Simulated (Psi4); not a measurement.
# BH3 (borane): CCSD(T)/d-aug-cc-pVDZ (sweep point 5)

What is the vertical ionisation energy of BH3 (borane) at CCSD(T)/d-aug-cc-pVDZ (sweep point 5)? 

The calculation is run with Psi4 1.11.

1 further run of the same task is left out (set aside as unsound or not needed).

## Step 1: Starting point

BH3: 4 atoms, total charge 0, spin state singlet. SMILES: `B`. The coordinates come from a PBE0-D4/def2-TZVP relaxation.

Bond lengths: B1–H2 1.193 Å, B1–H3 1.193 Å, B1–H4 1.193 Å. Angles: H2–B1–H3 120.0°, H2–B1–H4 120.0°, H3–B1–H4 120.0°.

## Step 2: A single-point energy at CCSD(T)/d-aug-cc-pVDZ (sweep point 5)

job.inp

```
memory 1600 MB

molecule {
  0 1
  B      0.02626719    -0.02853486    -0.00963760
  H      1.85608900     0.72130846     1.07487622
  H     -0.52194236    -2.21438107     0.08125822
  H     -1.25553404     1.40765699    -1.18466931
  units bohr
  symmetry c1
}

set basis d-aug-cc-pVDZ
set reference rhf
set puream true
set scf_type pk
set num_frozen_docc 1

energy('ccsd(t)')
print_variables()
```

Run with:

```console
psi4 job.inp job.out -n 1
```

job.out:

```text
[...]
  Running in c1 symmetry.
[...]
  Nuclear repulsion =    7.418838237178044
[...]
  Multiplicity = 1
[...]
  Nalpha       = 4
  Nbeta        = 4
[...]
    Number of basis functions: 71
[...]
   @RHF iter   1:   -26.38328422759740   -7.39982e-01   1.18767e-03 ADIIS/DIIS
[...]
   @RHF iter   7:   -26.39148429480993   -1.64952e-11   5.66284e-09 DIIS
[...]
    Orbital Energies [Eh]
    ---------------------
    Doubly Occupied:
       1A     -7.620113     2A     -0.704119     3A     -0.496349
       4A     -0.496338
[...]
  @RHF Final Energy:   -26.39148429480993
   => Energetics <=
    Nuclear Repulsion Energy =              7.4188382371780444
    One-Electron Energy =                 -48.9868069016483076
    Two-Electron Energy =                  15.1764843696603382
    Total Energy =                        -26.3914842948099277
[...]
 Multipole Moments:
 ------------------------------------------------------------------------------------
     Multipole            Electronic (a.u.)      Nuclear  (a.u.)        Total (a.u.)
 ------------------------------------------------------------------------------------
 L = 1.  Multiply by 2.5417464519 to convert [e a0] to [Debye]
 Dipole X            :          0.0001063           -0.0000804            0.0000259
 Dipole Y            :         -0.0000942            0.0000804           -0.0000138
 Dipole Z            :         -0.0002292            0.0001608           -0.0000684
 Magnitude           :                                                    0.0000744
[...]
      * MP2 total energy                      =  -26.487013554562264
[...]
      * CCSD total energy                     =  -26.511120296398200
[...]
      * CCSD(T) total energy                  =  -26.512902350131085
[...]
```

Run time: 6.9 s. Hardware: 1 thread of Intel Xeon Platinum 8488C (Sapphire Rapids), shared host; peak memory 0.5 GiB.

## Step 3: The doublet cation

bh3.in

```
memory 1600 mb

molecule geom {
  1 2
  B      0.02626719    -0.02853486    -0.00963760
  H      1.85608900     0.72130846     1.07487622
  H     -0.52194236    -2.21438107     0.08125822
  H     -1.25553404     1.40765699    -1.18466931
  units bohr
  symmetry c1
}

set {
  reference uhf
  puream true
  scf_type pk
  num_frozen_docc 1
  maxiter 150
}

energy_value, wavefunction = energy('ccsd(t)/d-aug-cc-pVDZ', return_wfn=True)
```

Run with:

```console
psi4 -i bh3.in -o bh3.out -n 1
```

bh3.out:

```text
[...]
  Running in c1 symmetry.
[...]
  Nuclear repulsion =    7.418838237178044
[...]
  Multiplicity = 2
[...]
  Nalpha       = 4
  Nbeta        = 3
[...]
    Number of basis functions: 71
[...]
   @UHF iter   1:   -25.89084362422226   -2.47542e-01   2.73782e-03 DIIS/ADIIS
[...]
   @UHF iter  20:   -25.93607033041554   -2.99281e-11   7.77663e-09 DIIS
[...]
   @S^2 Observed:                7.787459826E-01
[...]
    Orbital Energies [Eh]
    ---------------------
    Alpha Occupied:
       1A     -8.009089     2A     -1.110893     3A     -0.950108
       4A     -0.836163
    Alpha Virtual:
       5A     -0.233066     6A     -0.117436     7A     -0.089551
       8A     -0.084673     9A     -0.073221    10A     -0.065557
      11A     -0.064544    12A     -0.055280    13A     -0.053187
      14A     -0.052066    15A     -0.049854    16A     -0.042809
      17A     -0.041687    18A     -0.033805    19A     -0.027638
      20A     -0.023775    21A     -0.014803    22A     -0.005797
      23A     -0.003814    24A     -0.001281    25A     -0.001120
[...]
  @UHF Final Energy:   -25.93607033041554
   => Energetics <=
    Nuclear Repulsion Energy =              7.4188382371780444
    One-Electron Energy =                 -46.0186305125493860
    Two-Electron Energy =                  12.6637219449558032
    Total Energy =                        -25.9360703304155393
  UHF NO Occupations:
  HONO-2 :    2  A 1.9996293
  HONO-1 :    3  A 1.9858985
[...]
 Multipole Moments:
 ------------------------------------------------------------------------------------
     Multipole            Electronic (a.u.)      Nuclear  (a.u.)        Total (a.u.)
 ------------------------------------------------------------------------------------
 L = 1.  Multiply by 2.5417464519 to convert [e a0] to [Debye]
 Dipole X            :          0.0960023           -0.0000804            0.0959219
 Dipole Y            :          0.3856240            0.0000804            0.3857044
 Dipole Z            :         -0.0167391            0.0001608           -0.0165783
 Magnitude           :                                                    0.3977986
[...]
      * MP2 total energy                      =  -26.005079034805465
[...]
      * CCSD total energy                     =  -26.028060281186214
[...]
      * CCSD(T) total energy                     =  -26.029454103808380
[...]
```

Run time: 15 s. Hardware: 1 thread of Intel Xeon Platinum 8488C (Sapphire Rapids), shared host; peak memory 0.52 GiB.

## Step 4: Summary of results

Level: CCSD(T)/d-aug-cc-pVDZ (sweep point 5), 1 core orbital frozen.

| quantity | value |
| --- | --- |
| singlet BH3: total energy | -26.51290 Eh |
| singlet BH3: HOMO energy (Hartree–Fock orbitals) | -13.51 eV |
| singlet BH3: LUMO energy (Hartree–Fock orbitals) | 0.21 eV |
| singlet BH3: HOMO–LUMO gap (Hartree–Fock orbitals) | 13.72 eV |
| singlet BH3: correlation energy (1 core orbital frozen) | -121.4 mEh |
| singlet BH3: (T) correction | -1.78 mEh |
| singlet BH3: T1 diagnostic | 0.005 |
| doublet cation: total energy | -26.02945 Eh |
| doublet cation: HOMO energy (Hartree–Fock orbitals) (highest over α and β) | -21.86 eV |
| doublet cation: LUMO energy (Hartree–Fock orbitals) (lowest over α and β) | -11.38 eV |
| doublet cation: correlation energy (1 core orbital frozen) | -93.4 mEh |
| doublet cation: (T) correction | -1.39 mEh |
| doublet cation: ⟨S²⟩ of the reference determinant | 0.779 |
| doublet cation: T1 diagnostic | 0.022 |
| vertical ionisation energy (to the doublet cation) | 13.155 eV |

**Reading.** The vertical ionisation energy comes to 13.16 eV (303 kcal/mol). The triples (singlet BH3) make up 1.5 % of the correlation energy. The triples (doublet cation) make up 1.5 % of the correlation energy.
